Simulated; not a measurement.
The input, for the program:

```yaml
crystal:
  periodic: [false, false, false]
  atoms:
    - {symbol: O, position_ang: [0.122823, -1.066781, -0.921082]}
    - {symbol: Ge, position_ang: [-0.042051, 0.112959, 0.787102]}
    - {symbol: Si, position_ang: [0.034569, 0.359314, -1.573027]}
    - {symbol: H, position_ang: [0.117678, -1.219294, 1.727198]}
basis:
  gaussian: {orbitals: cc-pVDZ}
magnetization: {spin_polarized: true, initial_magnetization: 1}
hamiltonian: {xc: hf}
output: {forces: true, orbitals: {seedname: orbitals}}
```

```sh
$ dft run in.yaml --threads 1 --pin off --events-out ev --progress --plain --max-ram 2393MiB
```

Output:

```
683 factors; integrals over basis functions are off by at most 1.3e-3 eV
mean field evaluation 1: about -66382.2903 eV, gradient 2.9e1 eV
mean field evaluation 2: about -66382.3194 eV, gradient 2.9e1 eV
mean field evaluation 4: about -66386.1934 eV, gradient 2.1e0 eV
mean field evaluation 8: about -66386.3514 eV, gradient 3.9e-1 eV
mean field evaluation 16: about -66386.3738 eV, gradient 1.8e-5 eV
mean field evaluation 32: about -66385.8706 eV, gradient 2.5e0 eV
mean field evaluation 64: about -66383.8818 eV, gradient 7.0e0 eV
mean field evaluation 96: about -66385.1970 eV, gradient 5.7e-1 eV
mean field evaluation 128: about -66386.3708 eV, gradient 9.2e-2 eV
mean field evaluation 160: about -66374.2946 eV, gradient 1.1e1 eV
mean field -66386.37384160 eV, -2439.6542403785 hartree, gradient 1.8e-5 eV, S^2 0.808424; 3 other end points of the search recorded, 0 dependent functions left out
the calculation of the forces begins
reference -66386.37384160 eV, -2439.6542403785 hartree; 28, 27 occupied and 36, 37 virtual orbitals, 683 factors
Total energy: -66386.37384160 eV, -2439.6542403785 hartree
Atom 0 at     0.122823    -1.066781    -0.921082 Å, force    -0.061957    -0.045947     0.009589 eV/Å
Atom 1 at    -0.042051     0.112959     0.787102 Å, force     0.064976    -1.577488     1.983560 eV/Å
Atom 2 at     0.034569     0.359314    -1.573027 Å, force     0.092386     0.346257    -1.382308 eV/Å
Atom 3 at     0.117678    -1.219294     1.727198 Å, force    -0.095405     1.277177    -0.610841 eV/Å
Dipole moment:    -0.013564     0.411071    -0.275883 e Å
```

Forces (eV/Å):
```
O   -0.062 -0.046  0.010
Ge   0.065 -1.577  1.984
Si   0.092  0.346 -1.382
H   -0.095  1.277 -0.611
```

Ran on 1 thread of AMD EPYC, shared host: 21 s wall, 0.16 GiB peak host memory.
